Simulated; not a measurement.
**How the band gap of tetragonal perovskite BaTiO3 (room-temperature form, which distorts further on cooling) moves with the method**

No measured value is used here.

| level (code) | value (eV) | cell (Å³/atom) |
|---|---|---|
| LDA+SOC | 1.78 | 12.87 |
| PBE | 1.87 | 12.87 |
| PBE-D3(BJ) | 1.87 | 12.93 |
| r²SCAN | 2.22 | 12.87 |
| B3LYP (VWN-RPA form) | 3.65 | 13.61 |

Computed values are for a static lattice. Levels without +SOC have no spin–orbit coupling; where heavier elements are present it shifts gaps, mostly down, and can invert bands.  PBE-D3(BJ): the gap is read on the k mesh or supercell of the run alone and can be too large. PBE-D3(BJ), B3LYP (VWN-RPA form): the relaxation could not lower the start's symmetry, so the cell can be a saddle point above a distorted one. Values are at the measured cell (atoms relaxed with PBEsol); PBE-D3(BJ) at the level's own equilibrium cell; B3LYP (VWN-RPA form) at the level's own equilibrium cell, which is much more elongated (a = 3.96 Å, c = 4.34 Å) than the measured one (3.99 and 4.03 Å), so its gap differs from the others' by the cell as well as by the functional. Cutoffs and k meshes differ between the levels. The program's density-functional and Hartree–Fock values are scalar-relativistic unless marked +SOC, with PAW data made under PBE.

The program is a quantum-chemistry and plane-wave code.
